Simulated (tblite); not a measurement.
C4H9N2 (doublet state).
Z-matrix (Å and degrees, GFN2-xTB geometry), rows numbered from 1:
```
C 
N   1  1.4222
C   2  1.3037  1  119.06
C   3  1.3921  2  120.27  1  -179.98
C   4  1.4897  3  123.59  2   177.05
N   4  1.3697  3  118.18  2    -5.97
H   1  1.0939  2  108.85  3   123.94
H   1  1.1004  2  113.84  3     2.05
H   1  1.0942  2  108.86  3  -119.52
H   3  1.0972  2  121.89  1    -0.83
H   5  1.0860  4  110.58  3    -1.81
H   5  1.0912  4  110.58  3   118.61
H   5  1.0920  4  110.74  3  -122.28
H   6  1.0067  4  118.88  3   154.88
H   6  1.0102  4  112.68  3    11.12
```

Calculated harmonic vibrations of the isolated species, GFN2-xTB (tblite), most abundant isotopes, no scaling. Against measured fundamentals such values can be off by several per cent, at times by over 20. One conformer, not necessarily the lowest. Open shells enter through the occupations alone, without spin polarisation, and single modes of such species can be off by tens of per cent.

Harmonic wavenumbers (cm⁻¹): 69.7, 116.7, 166.9, 174.0, 223.8, 336.4, 385.8, 420.7, 454.6, 556.7, 614.5, 872.4, 914.0, 996.3, 1015.3, 1027.7, 1070.2, 1075.9, 1147.6, 1274.2, 1366.4, 1389.3, 1401.1, 1433.5, 1463.6, 1467.4, 1471.2, 1476.3, 1493.9, 1552.4, 2850.4, 2860.4, 2926.8, 2955.3, 2964.2, 2987.2, 3057.7, 3416.3, 3494.7.

A = 8640, B = 1993, C = 1655 MHz; mass 85.077 u (most abundant isotopes); point group C1, symmetry number 1; spin multiplicity 2.

Problem. Zero-point energy?

Solution. ½Σν̃ = 27471 cm⁻¹ = 328.62 kJ/mol.

Problem. Entropy at 273.15 K, 1 bar (ideal gas, RRHO, classical rotation)?

Solution. Translation 162.45, rotation 111.14, vibration 75.72, spin (R ln 2) 5.76: S = 355.1 J/(mol K).

Problem. And Cp and H(273.15 K) − H(0)?

Solution. Cp = 116.03 J/(mol K), of which vibrations give 82.77 (their classical limit is 39 R = 324.3); H(273.15 K) − H(0) = 20.56 kJ/mol without the zero-point energy, 11.47 from vibrations.

Problem. Blend soft modes into free rotors: weight 1/[1 + (100 cm⁻¹/ν̃)⁴] for the oscillator and the rest for a rotor with moment μB/(μ + B), μ = h/(8π²ν), B = 10⁻⁴⁴ kg m². What vibrational entropy results?

Solution. 72.30 J/(mol K) in place of 75.72, which changes −T·S at 273.15 K by +0.93 kJ/mol.

Problem. How do the functions run with temperature in this model?

Solution. 
| T (K) | S (J/(mol K)) | Cp (J/(mol K)) | H − H(0) (kJ/mol) | G − H(0) (kJ/mol) | ln q(vib) |
| --- | --- | --- | --- | --- | --- |
| 50 | 228.8 | 46.4 | 1.88 | -9.56 | 0.20 |
| 100 | 267.2 | 65.6 | 4.70 | -22.02 | 0.90 |
| 298.15 | 365.5 | 123.2 | 23.55 | -85.44 | 4.52 |
| 373.15 | 395.5 | 144.8 | 33.60 | -113.99 | 5.89 |
| 500 | 442.7 | 178.3 | 54.15 | -167.20 | 8.20 |
| 750 | 525.1 | 228.1 | 105.37 | -288.44 | 12.62 |
| 1000 | 595.6 | 261.8 | 166.87 | -428.75 | 16.78 |

q(vib) and H(0) count from the zero-point level.

Problem. Which modes carry the vibrational entropy at 273.15 K?

Solution. 69.7 cm⁻¹: 16.69; 116.7 cm⁻¹: 12.49; 166.9 cm⁻¹: 9.65; 174.0 cm⁻¹: 9.32; 223.8 cm⁻¹: 7.41; 336.4 cm⁻¹: 4.57 J/(mol K); the other 33 give 15.58 together.

Problem. What must be added to the electronic energy to get the Gibbs energy at 273.15 K and 1 bar?

Solution. ZPE + [H(273.15 K) − H(0)] − T·S = 328.62 + 20.56 − 96.99 = 252.19 kJ/mol.

Hindered rotation and anharmonicity are outside this model. Other conformers, if any are populated, would add a mixing term that is left out. The structure is chiral; the term R ln 2 for an equal mix with its mirror image is left out.

The GFN2-xTB harmonic vibrations run behind this (15 atoms in its input) took 0.33 s of wall time on one thread of Arm Neoverse V1. The host was shared with other jobs, which can slow a run.
